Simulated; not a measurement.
# CAM-B3LYP/aug-cc-pVDZ run of CH5N (methylamine)

What is the vertical electron affinity of CH5N (methylamine) at CAM-B3LYP/aug-cc-pVDZ? 

The results are computed with an electronic-structure code.

51 further runs of the same task are left out: 51 set aside as unsound or not needed.

### Step 1. The system as given

CH5N has 7 atoms, charge 0, and is taken as a singlet. SMILES: `CN`. The shape is that of a PBE0-D4/def2-TZVP optimisation.

Bond lengths: C1–N2 1.453 Å, C1–H3 1.100 Å, C1–H4 1.092 Å, C1–H5 1.092 Å, N2–H6 1.012 Å, N2–H7 1.012 Å. Angles: C1–N2–H6 110.6°, C1–N2–H7 110.6°, N2–C1–H3 115.4°, N2–C1–H4 109.4°, N2–C1–H5 109.4°, H6–N2–H7 106.7°, H3–C1–H4 107.7°, H3–C1–H5 107.7°, H4–C1–H5 106.9°.

### Step 2. A single-point energy at CAM-B3LYP/aug-cc-pVDZ

run.yaml

```yaml
crystal:
  periodic: [false, false, false]
  atoms:
    - {symbol: C, position_ang: [-0.473800, -0.138400, -0.281500]}
    - {symbol: "N", position_ang: [0.801600, 0.390900, 0.170500]}
    - {symbol: H, position_ang: [-0.984400, -0.806400, 0.427500]}
    - {symbol: H, position_ang: [-0.327200, -0.690700, -1.212500]}
    - {symbol: H, position_ang: [-1.150500, 0.689300, -0.505500]}
    - {symbol: H, position_ang: [1.448000, -0.360600, 0.373500]}
    - {symbol: H, position_ang: [0.686300, 0.915800, 1.027900]}
basis:
  gaussian:
    orbitals: aug-cc-pVDZ
hamiltonian:
  xc: {name: CAM-B3LYP}
accuracy: high
output: {orbitals: {seedname: orbitals}}
```

On the command line:

```sh
$ dft run run.yaml --threads 1 --pin off --max-ram 3480MiB --events-out events.jsonl --progress --plain --runs-dir runs
```

Output:

```text
Warning: RAYON_NUM_THREADS=1 ignored (pool sized by the plan → 1); use --threads N
Functional definition: CAM-B3LYP
  name "CAM-B3LYP"
  parameter alpha = 0.19
  parameter beta = 0.46
  parameter omega = 0.33/bohr
  parameter ac = 0.81
  exchange = (1 - alpha - beta)*b88_x + beta*b88_x_sr(omega) + alpha*exact_x + beta*exact_x_lr(omega)
  correlation = (1 - ac)*vwn5_c + ac*lyp_c
1820 factors; integrals over basis functions are off by at most 3.2e-9 eV
438 factors; integrals over basis functions are off by at most 2.6e-9 eV
mean field evaluation 1: about -2601.4296 eV, gradient 5.2e1 eV
mean field evaluation 2: about -2600.0631 eV, gradient 5.8e1 eV
mean field evaluation 4: about -2607.2992 eV, gradient 1.9e0 eV
mean field evaluation 8: about -2607.3054 eV, gradient 3.2e-2 eV
mean field evaluation 16: about -2607.3054 eV, gradient 1.9e-6 eV
mean field -2607.30541948 eV, -95.8167068706 hartree, gradient 7.6e-9 eV, S^2 0.000000; 0 other end points of the search recorded, 0 dependent functions left out
reference -2607.30544220 eV, -95.8167077059 hartree; 9, 9 occupied and 82, 82 virtual orbitals, 1820 factors
Total energy: -2607.30544220 eV, -95.8167077059 hartree
```

It took 6 s on 1 thread of Arm Neoverse V1, shared host; peak memory 0.26 GiB.

### Step 3. The doublet anion at the same level

molecule.yaml

```yaml
basis:
  gaussian:
    orbitals: aug-cc-pVDZ
crystal:
  periodic: [false, false, false]
  atoms:
    - {symbol: C, position_ang: [-0.473800, -0.138400, -0.281500]}
    - {symbol: N, position_ang: [0.801600, 0.390900, 0.170500]}
    - {symbol: H, position_ang: [-0.984400, -0.806400, 0.427500]}
    - {symbol: H, position_ang: [-0.327200, -0.690700, -1.212500]}
    - {symbol: H, position_ang: [-1.150500, 0.689300, -0.505500]}
    - {symbol: H, position_ang: [1.448000, -0.360600, 0.373500]}
    - {symbol: H, position_ang: [0.686300, 0.915800, 1.027900]}
hamiltonian:
  xc: {name: CAM-B3LYP}
total_charge: -1
output:
  orbitals: {seedname: orbitals}
magnetization:
  spin_polarized: true
  initial_magnetization: 1
accuracy: high
```

On the command line:

```sh
$ dft run molecule.yaml --threads 1 --pin off --max-ram 3480MiB --events-out events.jsonl --progress --plain --runs-dir runs
```

Output, shortened:

```text
Warning: RAYON_NUM_THREADS=1 ignored (pool sized by the plan → 1); use --threads N
[... 2 set-up lines as earlier in the session ...]
[...]
1820 factors; integrals over basis functions are off by at most 3.2e-9 eV
438 factors; integrals over basis functions are off by at most 2.6e-9 eV
[...]
mean field -2606.61430216 eV, -95.7913087778 hartree, gradient 6.3e-8 eV, S^2 0.750084; 6 other end points of the search recorded, 0 dependent functions left out
reference -2606.61431452 eV, -95.7913092319 hartree; 10, 9 occupied and 81, 82 virtual orbitals, 1820 factors
Total energy: -2606.61431452 eV, -95.7913092319 hartree
```

It took 21 s on 1 thread of Arm Neoverse V1, shared host; peak memory 0.35 GiB.

### Step 4. Outcome

At CAM-B3LYP/aug-cc-pVDZ:

```
                                         quantity         value
                       singlet CH5N: total energy  -95.81671 Eh
                        singlet CH5N: HOMO energy      -8.32 eV
                        singlet CH5N: LUMO energy       0.30 eV
                      singlet CH5N: HOMO–LUMO gap       8.62 eV
                      doublet anion: total energy  -95.79131 Eh
doublet anion: HOMO energy (highest over α and β)       1.15 eV
 doublet anion: LUMO energy (lowest over α and β)       2.97 eV
                              doublet anion: ⟨S²⟩         0.750
vertical electron affinity (to the doublet anion)     -0.691 eV
```

The anion lies 0.69 eV (66.7 kJ/mol) above the neutral: the electron isn't bound at this level, and such a value depends on the basis. The HOMO (doublet anion) lies at positive energy, 1.15 eV; only total energies tell whether the electron is bound.
